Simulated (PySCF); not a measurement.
# C6H14 (hexane): levels of theory compared

We compute a comparison of 4 runs (HF/STO-3G, HF/3-21G, B3LYP/6-31G*, SCS-MP2/6-31G*) of C6H14 (hexane). 

The results are computed with PySCF 2.14.0.

3 further runs of the same task are left out: 3 set aside as unsound or not needed.

### Step 1. Starting point

C6H14 has 20 atoms, charge 0, and is taken as a singlet. SMILES: `CCCCCC`. The coordinates come from a GFN2-xTB relaxation. This is one conformer, not always the lowest.

Some bond lengths: C1–C2 1.524 Å, C2–C3 1.529 Å, C3–C4 1.528 Å, C4–C5 1.529 Å, C5–C6 1.524 Å, C1–H7 1.087 Å, C1–H8 1.088 Å, C1–H9 1.088 Å, C2–H10 1.093 Å, C2–H11 1.093 Å, C3–H12 1.091 Å, C3–H13 1.093 Å, C4–H14 1.093 Å, C4–H15 1.091 Å, C5–H16 1.093 Å, C5–H17 1.093 Å. Some angles: C1–C2–C3 113.2°, C2–C3–C4 113.0°, C3–C4–C5 113.1°, C4–C5–C6 113.1°, C1–C2–H10 108.8°, C1–C2–H11 109.4°, C3–C2–H10 108.5°, C3–C2–H11 109.3°, C2–C1–H7 111.0°, C2–C1–H8 110.3°.

### Step 2. A single-point energy at HF/STO-3G (run 1)

Contents of run.py:

```python
from pyscf import gto, scf

molecule = gto.Mole()
molecule.atom = '''
C       -1.787810      -1.884780      -0.319350
C       -0.384040      -1.968910       0.268600
C        0.465340      -0.730960      -0.023330
C       -0.036610       0.521450       0.693380
C        0.928040       1.702520       0.582950
C        1.049400       2.246070      -0.836150
H       -2.353940      -1.077010       0.136740
H       -2.326040      -2.814350      -0.147400
H       -1.740540      -1.710080      -1.392210
H        0.120490      -2.843240      -0.150010
H       -0.451840      -2.114000       1.349450
H        0.480070      -0.560280      -1.101100
H        1.491470      -0.928810       0.297290
H       -0.179090       0.285240       1.751330
H       -1.004370       0.818380       0.285660
H        0.574040       2.503360       1.237070
H        1.914580       1.397820       0.940550
H        1.486630       1.506180      -1.501100
H        0.070420       2.521790      -1.222770
H        1.683820       3.129590      -0.849590
'''
molecule.charge = 0
molecule.basis = 'sto-3g'
molecule.max_memory = 1860
molecule.verbose = 4
molecule.build()

mf = scf.RHF(molecule)
mf.conv_tol = 1e-10
mf.kernel()
if not mf.converged:
    mf = mf.newton().run(mf.mo_coeff, mf.mo_occ)

e_tot = mf.e_tot
print('Final energy', e_tot)
```

Launch:

```bash
OMP_NUM_THREADS=1 python run.py
```

Output:

```text
PySCF version 2.14.0

[... 68 lines left out ...]
converged SCF energy = -232.622573159037
Final energy -232.62257315903722
```

Run time: 0.95 s. Hardware: 1 thread of Arm Neoverse V2, shared host; peak memory 0.1 GiB.

### Step 3. The energy at HF/3-21G (run 2)

Contents of input.py:

```python
# CCCCCC
from pyscf import gto

mol = gto.M(
    atom='''
C       -1.787810      -1.884780      -0.319350
C       -0.384040      -1.968910       0.268600
C        0.465340      -0.730960      -0.023330
C       -0.036610       0.521450       0.693380
C        0.928040       1.702520       0.582950
C        1.049400       2.246070      -0.836150
H       -2.353940      -1.077010       0.136740
H       -2.326040      -2.814350      -0.147400
H       -1.740540      -1.710080      -1.392210
H        0.120490      -2.843240      -0.150010
H       -0.451840      -2.114000       1.349450
H        0.480070      -0.560280      -1.101100
H        1.491470      -0.928810       0.297290
H       -0.179090       0.285240       1.751330
H       -1.004370       0.818380       0.285660
H        0.574040       2.503360       1.237070
H        1.914580       1.397820       0.940550
H        1.486630       1.506180      -1.501100
H        0.070420       2.521790      -1.222770
H        1.683820       3.129590      -0.849590
''',
    basis='3-21g',
    charge=0,
    max_memory=1860,
    verbose=4,
    spin=0,
)

mf = mol.RHF()
mf.conv_tol = 1e-10
mf.kernel()
if not mf.converged:
    mf = mf.newton().run(mf.mo_coeff, mf.mo_occ)

e_final = mf.e_tot
print('Final energy', e_final)
```

Launch:

```bash
OMP_NUM_THREADS=1 python input.py
```

Output:

```text
PySCF version 2.14.0

[... 72 lines left out ...]
converged SCF energy = -234.067122783326
Final energy -234.06712278332557
```

Wall time 1.3 s (1 thread of Arm Neoverse V2, shared host); peak memory 0.16 GiB.

### Step 4. A single-point energy at B3LYP/6-31G(d) (spherical functions) (run 3)

Contents of geometry.xyz:

```xyz
20
C6H14
C     -1.787810    -1.884780    -0.319350
C     -0.384040    -1.968910     0.268600
C      0.465340    -0.730960    -0.023330
C     -0.036610     0.521450     0.693380
C      0.928040     1.702520     0.582950
C      1.049400     2.246070    -0.836150
H     -2.353940    -1.077010     0.136740
H     -2.326040    -2.814350    -0.147400
H     -1.740540    -1.710080    -1.392210
H      0.120490    -2.843240    -0.150010
H     -0.451840    -2.114000     1.349450
H      0.480070    -0.560280    -1.101100
H      1.491470    -0.928810     0.297290
H     -0.179090     0.285240     1.751330
H     -1.004370     0.818380     0.285660
H      0.574040     2.503360     1.237070
H      1.914580     1.397820     0.940550
H      1.486630     1.506180    -1.501100
H      0.070420     2.521790    -1.222770
H      1.683820     3.129590    -0.849590
```

Contents of run.py:

```python
from pyscf import gto, dft

system = gto.M(
    atom='geometry.xyz',
    charge=0,
    max_memory=1860,
    basis='6-31g*',
    verbose=3,
)

calc0 = dft.RKS(system, xc='b3lyp')
calc0.grids.level = 5
calc0.conv_tol = 1e-10
calc0.kernel()
if not calc0.converged:
    calc0 = calc0.newton().run(calc0.mo_coeff, calc0.mo_occ)

energy = calc0.e_tot
print('E(%s) = %.9f' % ('B3LYP', energy))
```

Launch:

```bash
OMP_NUM_THREADS=1 python run.py
```

Output:

```text
converged SCF energy = -237.077035333552
E(B3LYP) = -237.077035334
```

Wall time 51 s (1 thread of Arm Neoverse V2, shared host); peak memory 0.63 GiB.

### Step 5. The energy at SCS-MP2/6-31G(d) (spherical functions) (run 4)

Contents of calc.py:

```python
from pyscf import gto, scf, mp

system = gto.M(
    atom='''
C     -3.378471    -3.561718    -0.603484
C     -0.725730    -3.720701     0.507580
C      0.879365    -1.381314    -0.044087
C     -0.069183     0.985398     1.310298
C      1.753741     3.217297     1.101616
C      1.983079     4.244457    -1.580094
H     -4.448302    -2.035254     0.258401
H     -4.395579    -5.318351    -0.278546
H     -3.289144    -3.231583    -2.630896
H      0.227693    -5.372945    -0.283478
H     -0.853854    -3.994881     2.550091
H      0.907201    -1.058776    -2.080777
H      2.818470    -1.755197     0.561797
H     -0.338431     0.539025     3.309534
H     -1.897984     1.546514     0.539819
H      1.084778     4.730665     2.337723
H      3.618032     2.641497     1.777382
H      2.809324     2.846268    -2.836668
H      0.133075     4.765492    -2.310700
H      3.181959     5.914068    -1.605492
''',
    unit='bohr',
    spin=0,
    max_memory=1860,
    basis='6-31g*',
    verbose=3,
    charge=0,
)

mf = scf.RHF(system)
mf.conv_tol = 1e-10
mf.kernel()
if not mf.converged:
    mf = mf.newton().run(mf.mo_coeff, mf.mo_occ)

pt = mp.MP2(mf, frozen=6).run()
e_final = mf.e_tot + 1.2 * pt.e_corr_os + pt.e_corr_ss / 3
print('Final energy', e_final)
```

Launch:

```bash
OMP_NUM_THREADS=1 python calc.py
```

Output:

```text
converged SCF energy = -235.362418617544
E(RMP2) = -236.146850826611  E_corr = -0.78443220906702
E(SCS-RMP2) = -236.145408677728  E_corr = -0.782990060184124
Final energy -236.14540867772837
```

Run time: 4.5 s. Hardware: 1 thread of Arm Neoverse V2, shared host; peak memory 0.36 GiB.

### Step 6. The series

```tsv
run	level	integration grid	frozen core orbitals	energy (Eh)	dipole moment (D) of the reference	HOMO energy (eV)	LUMO energy (eV)	wall time
1	HF/STO-3G	–	–	-232.622573	0.03	-10.85	16.08	0.95 s
2	HF/3-21G	–	–	-234.067123	0.04	-11.79	7.05	1.3 s
3	B3LYP/6-31G* (spherical functions)	5	–	-237.077035	0.05	-8.20	2.51	51 s
4	SCS-MP2/6-31G* (spherical functions)	–	6	-236.145409	0.07	-11.88	6.26	4.5 s
```

### Step 7. Results

| quantity | value |
| --- | --- |
| run 4: total energy | -236.14541 Eh |
| run 4: dipole moment (Hartree–Fock density) | 0.07 D |
| run 4: HOMO energy (Hartree–Fock orbitals) | -11.88 eV |
| run 4: LUMO energy (Hartree–Fock orbitals) | 6.26 eV |
| run 4: HOMO–LUMO gap (Hartree–Fock orbitals) | 18.14 eV |
| run 4: correlation energy (6 core orbitals frozen) | -783.0 mEh |

Over runs 1, 2, 3 the dipole moment (its size) runs from 0.03 D (HF/STO-3G) to 0.05 D (B3LYP/6-31G*). The two ends differ in method and basis. Over runs 1, 2, 3 the HOMO–LUMO gap runs from 10.71 eV (B3LYP/6-31G*) to 26.93 eV (HF/STO-3G). In run 1 the basis is minimal, so the values are rough. All runs together took 58 s, the longest 51 s.
